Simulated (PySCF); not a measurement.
PySCF input (HF/def2-TZVPD):

```python
from pyscf import gto, scf, dft

mol = gto.M(
    atom='''
    C     0.90052546   -0.56668612    0.03712340
    C     2.39178388   -0.21072444    0.02785972
    C     0.08456244    0.71356583    0.13061417
    H     0.69681967   -1.19993557    0.91006203
    H     0.69360926   -1.20636106   -0.84731521
    H     3.02621860   -1.10472435   -0.00015858
    Cl   -1.77223671    0.11251524   -0.02631381
    H     2.63936733    0.39901487   -0.84795219
    H     2.64612132    0.37695155    0.91395249
    H     0.16465716    1.20536388   -0.85483764
    ''',
    basis='def2-tzvpd',
    charge=-1,
    spin=0,
    verbose=4,
)

mf = scf.RHF(mol).density_fit(auxbasis='def2-universal-jkfit')
mf.conv_tol = 1e-9
mf.max_cycle = 100
mf.max_memory = 1500
mf.kernel()
if not mf.converged:
    mf = mf.newton()
    mf.kernel(mf.make_rdm1())
mf.analyze()
```

Output:

```
PySCF version 2.14.0

[INPUT] verbose = 4
[INPUT] num. atoms = 10
[INPUT] num. electrons = 42
[INPUT] charge = -1
[INPUT] spin (= nelec alpha-beta = 2S) = 0
[INPUT] symmetry False subgroup None
[INPUT] Mole.unit = angstrom
[INPUT] Symbol           X                Y                Z      unit          X                Y                Z       unit  Magmom
[INPUT]  1 C      0.900525460000  -0.566686120000   0.037123400000 AA    1.701746487598  -1.070881565392   0.070153058813 Bohr   0.0
[INPUT]  2 C      2.391783880000  -0.210724440000   0.027859720000 AA    4.519816482350  -0.398211479352   0.052647240707 Bohr   0.0
[INPUT]  3 C      0.084562440000   0.713565830000   0.130614170000 AA    0.159799852025   1.348443990548   0.246825009287 Bohr   0.0
[INPUT]  4 H      0.696819670000  -1.199935570000   0.910062030000 AA    1.316798334510  -2.267549594424   1.719767993066 Bohr   0.0
[INPUT]  5 H      0.693609260000  -1.206361060000  -0.847315210000 AA    1.310731538862  -2.279692010740  -1.601193688078 Bohr   0.0
[INPUT]  6 H      3.026218600000  -1.104724350000  -0.000158580000 AA    5.718724347065  -2.087626464638  -0.000299672769 Bohr   0.0
[INPUT]  7 Cl    -1.772236710000   0.112515240000  -0.026313810000 AA   -3.349042009800   0.212622988440  -0.049725894194 Bohr   0.0
[INPUT]  8 H      2.639367330000   0.399014870000  -0.847952190000 AA    4.987681395825   0.754028823929  -1.602397405825 Bohr   0.0
[INPUT]  9 H      2.646121320000   0.376951550000   0.913952490000 AA    5.000444587173   0.712335191730   1.727119896964 Bohr   0.0
[INPUT] 10 H      0.164657160000   1.205363880000  -0.854837640000 AA    0.311156936849   2.277807613643  -1.615409020570 Bohr   0.0

nuclear repulsion = 145.109912293511
number of shells = 85
number of NR pGTOs = 294
number of NR cGTOs = 211
basis = def2-tzvpd
ecp = {}

******** <class 'pyscf.df.df_jk.DFRHF'> ********
method = DFRHF
initial guess = minao
damping factor = 0
level_shift factor = 0
DIIS = <class 'pyscf.scf.diis.CDIIS'>
diis_start_cycle = 1
diis_space = 8
diis_damp = 0
SCF conv_tol = 1e-09
SCF conv_tol_grad = None
SCF max_cycles = 100
direct_scf = False
Set gradient conv threshold to 3.16228e-05
Initial guess from minao.
******** <class 'pyscf.df.df.DF'> ********
auxbasis = def2-universal-jkfit
init E= -576.727365767717
  HOMO = -0.161451834577917  LUMO = 0.0320562033764311  gap/eV = 5.26562
cycle= 1 E= -576.530991794824  delta_E= 0.196  |g|= 0.361  |ddm|= 2.66
  HOMO = -0.0537454058974554  LUMO = 0.182019050454819  gap/eV = 6.41548
cycle= 2 E= -576.577554138156  delta_E= -0.0466  |g|= 0.135  |ddm|= 1.42
  HOMO = -0.0872739819748212  LUMO = 0.187392374746281  gap/eV = 7.47405
cycle= 3 E= -576.582692767638  delta_E= -0.00514  |g|= 0.0455  |ddm|= 0.316
  HOMO = -0.0886919821772629  LUMO = 0.187590900511649  gap/eV = 7.51804
cycle= 4 E= -576.583633224009  delta_E= -0.00094  |g|= 0.0118  |ddm|= 0.207
  HOMO = -0.0875580357353662  LUMO = 0.187598270667183  gap/eV = 7.48738
cycle= 5 E= -576.583777803949  delta_E= -0.000145  |g|= 0.00529  |ddm|=  0.1
  HOMO = -0.0879165119755108  LUMO = 0.187497283491958  gap/eV = 7.49439
cycle= 6 E= -576.583817535088  delta_E= -3.97e-05  |g|= 0.00272  |ddm|= 0.0585
  HOMO = -0.087840109628317  LUMO = 0.187442153729748  gap/eV = 7.49081
cycle= 7 E= -576.583829430523  delta_E= -1.19e-05  |g|= 0.00105  |ddm|= 0.0361
[...]
cycle= 12 E= -576.583831659845  delta_E= -4.45e-10  |g|= 6.34e-06  |ddm|= 0.000401
  HOMO = -0.087917211389378  LUMO = 0.187411819055076  gap/eV = 7.49208
Extra cycle  E= -576.583831659875  delta_E= -3.06e-11  |g|= 3.13e-06  |ddm|= 7.13e-05
converged SCF energy = -576.583831659875
**** SCF Summaries ****
Total Energy =                        -576.583831659875386
Nuclear Repulsion Energy =             145.109912293511201
One-electron Energy =                -1089.390937364768661
Two-electron Energy =                  367.697193411382045
Two-electron Coulomb Energy =          413.109777155399797
DFT Exchange-Correlation Energy =      -45.412583744017752
HOMO-LUMO gap [eV] =                     7.492084529936379
**** MO energy ****
MO #1   energy= -104.585516371414  occ= 2
MO #2   energy= -11.0633225350874  occ= 2
MO #3   energy= -11.0438239061866  occ= 2
MO #4   energy= -11.0230520444386  occ= 2
MO #5   energy= -10.3128974217299  occ= 2
MO #6   energy= -7.77959870047478  occ= 2
MO #7   energy= -7.77892562545407  occ= 2
MO #8   energy= -7.77882274081378  occ= 2
MO #9   energy= -0.886505109186082 occ= 2
MO #10  energy= -0.836471275771629 occ= 2
MO #11  energy= -0.700971322414983 occ= 2
MO #12  energy= -0.572470864345508 occ= 2
MO #13  energy= -0.445524274066344 occ= 2
MO #14  energy= -0.412963097146267 occ= 2
MO #15  energy= -0.358676699869321 occ= 2
MO #16  energy= -0.336374101675135 occ= 2
MO #17  energy= -0.296362444574164 occ= 2
MO #18  energy= -0.259861656888074 occ= 2
MO #19  energy= -0.228784373821739 occ= 2
MO #20  energy= -0.209446016129814 occ= 2
MO #21  energy= -0.087917211389378 occ= 2
MO #22  energy= 0.187411819055076  occ= 0
MO #23  energy= 0.196269331659204  occ= 0
MO #24  energy= 0.223543045264721  occ= 0
MO #25  energy= 0.230726795464015  occ= 0
MO #26  energy= 0.234773440495871  occ= 0
MO #27  energy= 0.255632108242612  occ= 0
MO #28  energy= 0.279522434190565  occ= 0
MO #29  energy= 0.297480153254313  occ= 0
MO #30  energy= 0.303814977905569  occ= 0
MO #31  energy= 0.321868098942526  occ= 0
MO #32  energy= 0.32783790226458   occ= 0
MO #33  energy= 0.353406845975009  occ= 0
MO #34  energy= 0.367366699255285  occ= 0
MO #35  energy= 0.374590677697596  occ= 0
MO #36  energy= 0.388889925648912  occ= 0
MO #37  energy= 0.399170527338501  occ= 0
MO #38  energy= 0.413523719139355  occ= 0
MO #39  energy= 0.426222183729383  occ= 0
MO #40  energy= 0.43940456581137   occ= 0
MO #41  energy= 0.448039179620301  occ= 0
MO #42  energy= 0.461979406788044  occ= 0
MO #43  energy= 0.469020515123313  occ= 0
MO #44  energy= 0.486387005221151  occ= 0
MO #45  energy= 0.494967950160654  occ= 0
MO #46  energy= 0.503591182613272  occ= 0
MO #47  energy= 0.518992035271563  occ= 0
MO #48  energy= 0.5197301500972    occ= 0
MO #49  energy= 0.529354240833061  occ= 0
MO #50  energy= 0.538315232138013  occ= 0
MO #51  energy= 0.541387066350453  occ= 0
MO #52  energy= 0.548550615625269  occ= 0
MO #53  energy= 0.549819689936423  occ= 0
MO #54  energy= 0.552206958069736  occ= 0
MO #55  energy= 0.567785048103474  occ= 0
MO #56  energy= 0.572046346622602  occ= 0
MO #57  energy= 0.583583319598071  occ= 0
MO #58  energy= 0.593861126113626  occ= 0
MO #59  energy= 0.597450352162708  occ= 0
MO #60  energy= 0.615152649703305  occ= 0
MO #61  energy= 0.623684061980685  occ= 0
MO #62  energy= 0.626533361552513  occ= 0
MO #63  energy= 0.63426049196318   occ= 0
MO #64  energy= 0.651160789163609  occ= 0
MO #65  energy= 0.654041872287287  occ= 0
MO #66  energy= 0.667145900608844  occ= 0
MO #67  energy= 0.686709953903841  occ= 0
MO #68  energy= 0.687027301894804  occ= 0
MO #69  energy= 0.695610966030351  occ= 0
MO #70  energy= 0.697054251538831  occ= 0
MO #71  energy= 0.731450420160547  occ= 0
MO #72  energy= 0.742046744810777  occ= 0
MO #73  energy= 0.748942129336286  occ= 0
MO #74  energy= 0.760213497545467  occ= 0
MO #75  energy= 0.770486192371925  occ= 0
MO #76  energy= 0.823679276834418  occ= 0
MO #77  energy= 0.83854129395604   occ= 0
MO #78  energy= 0.845934928961864  occ= 0
MO #79  energy= 0.904784411467276  occ= 0
MO #80  energy= 0.933413593640324  occ= 0
MO #81  energy= 0.94163742290372   occ= 0
MO #82  energy= 0.956768264199491  occ= 0
MO #83  energy= 0.977099390412509  occ= 0
MO #84  energy= 0.983165941309184  occ= 0
MO #85  energy= 0.991964655779581  occ= 0
MO #86  energy= 1.00098817616347   occ= 0
MO #87  energy= 1.01765922292033   occ= 0
MO #88  energy= 1.02814451254683   occ= 0
MO #89  energy= 1.03714948162182   occ= 0
MO #90  energy= 1.04021374140024   occ= 0
MO #91  energy= 1.0534188219333    occ= 0
MO #92  energy= 1.05606234472389   occ= 0
MO #93  energy= 1.07771290630623   occ= 0
MO #94  energy= 1.08518325902194   occ= 0
MO #95  energy= 1.10862327211382   occ= 0
MO #96  energy= 1.11247291099429   occ= 0
MO #97  energy= 1.11764465797534   occ= 0
MO #98  energy= 1.15231923477504   occ= 0
MO #99  energy= 1.18368426245884   occ= 0
MO #100 energy= 1.2251385482507    occ= 0
MO #101 energy= 1.25520497513405   occ= 0
MO #102 energy= 1.28223963315354   occ= 0
MO #103 energy= 1.30498583676782   occ= 0
MO #104 energy= 1.35440613443436   occ= 0
MO #105 energy= 1.39173323213065   occ= 0
MO #106 energy= 1.40725767805418   occ= 0
MO #107 energy= 1.4708781535598    occ= 0
[...]
```
